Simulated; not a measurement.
PBE against CCSD(T) for [hydrogen fluoride]+. Each level is taken at its own relaxed geometries (where no basis is named, def2-TZVP; correlated levels with the program's default frozen cores; DFT functionals carry a dispersion term only where D3 is named; B3LYP without a tag has the VWN-RPA local term).

The structure compared is the lowest at CCSD(T) among those that both levels reach and that pass the checks made (modes over 15 cm⁻¹, clear bonding, no singlet with degenerate open orbitals and, where defined, T1 under 0.022 for singlets or 0.03 for open shells and <S²> within 0.1 of the pure value). Its geometry at PBE:

```xyz
2

F      0.5124    -0.0051    -0.0185
H     -0.5124     0.0051     0.0185
```
Charge +1, spin multiplicity 2.

| quantity | B3LYP/6-31G* | PBE | r2SCAN | B3LYP (VWN5) | PBE0 | MP2/6-31G* | CCSD(T) |
|---|---|---|---|---|---|---|---|
| mean F–H bond of the doublet (Å) | 1.034 | 1.026 | 1.012 | 1.017 | 1.009 | 1.030 | ? |
| highest mode of the doublet (cm⁻¹) | 2902 | 2906 | 3022 | 2980 | 3056 | 2988 | ? |

Estimate the withheld CCSD(T) values from the levels shown.


- mean F–H bond of the doublet (Å), CCSD(T): 1.006
- highest mode of the doublet (cm⁻¹), CCSD(T): 3110

PBE − CCSD(T): mean F–H bond of the doublet (Å) +0.019; highest mode of the doublet (cm⁻¹) -204.

Open shells are unrestricted. CCSD(T) started from a stationary point reached with PBE0/def2-TZVP. Multiplicity 4 is left out (unconverged or unlike at the two levels, or too high above the lowest end found). The multiplicity alone is fixed; the levels may sit in different spatial states. 

CCSD(T) is a level with limits of its own, so these are differences from it and not errors. Differences are taken before rounding.
Like structures have the same bonds, angles within 12° and torsions within 30°; open shells and d-metal species must also agree within 0.045 Å and 12 % in the top mode, and such a diatomic may not be both longer by over 0.015 Å and stiffer by over 3 % at one level, to screen out the grossest mismatches of electronic state.
Bonds are judged by distance (1.2 times the sum of covalent radii, 1.32 for bridging hydrogen, 1.5 where pieces are held stiffly; atoms across a flat four-ring of two O, N, S or halogen bridges, and doubly bridged s-block atoms, are not joined).
